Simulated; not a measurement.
Reactions of C$_{7}$H$_{8}$ (`C=C1C=CCC=C1`).

Gas-phase electronic energies from the program, PBE0-D4/def2-TZVP geometries. CCSD(T)/CBS adds triple-zeta CCSD(T) − MP2 to the extrapolated MP2 energy (def2 sets, frozen cores). This one scheme is used for every species, atoms too. DFT in def2-TZVPP. No spin–orbit coupling; open shells (•) take unrestricted orbitals. Spin–orbit coupling would lower the free atoms: a little for C.

| reaction | revPBE-D4 (kcal/mol) | PBE0-D4 (kcal/mol) | CCSD(T)/CBS(def2) (kcal/mol) |
| --- | --- | --- | --- |
| `C=C1C=CCC=C1` → `C1=CC2(C=C1)CC2` | 13.9 | 11.7 | 14.6 |
| `C=C1C=CCC=C1` → toluene | -29.5 | -30.7 | -28.4 |
| `C=C1C=CCC=C1` → 7 C• + 8 H• | 1650.6 | 1661.0 | 1631.9 |
| `C=C1C=CCC=C1` → `C1[C@H]2[C@@H]3[C@H]2[C@@H]2[C@H]1[C@H]32` | 39.0 | 32.2 | 39.9 |
| `C=C1C=CCC=C1` → `C1=C[C@H]2C=C[C@@H]1C2` | 19.8 | 18.2 | 16.8 |
| `C=C1C=CCC=C1` → `CC=C1C=CC=C1` | 3.3 | 3.3 | 3.5 |
| `C=C1C=CCC=C1` → `C1=CC=CCC=C1` | 2.9 | 3.9 | 3.9 |

Largest T1 diagnostic: 0.011, for `C=C1C=CCC=C1`.

Wall-clock times of runs on species here (15 atoms): revPBE-D4/def2-TZVPP single point (7 runs), 2.4 to 9 s each; PBE0-D4/def2-TZVP vibrational analysis (7 runs), 95 s to 3.8 min each. They ran on one NVIDIA H100 GPU, with 2 threads of AMD EPYC 7R13. The hosts and some GPUs were shared with other jobs. The program was a development build.
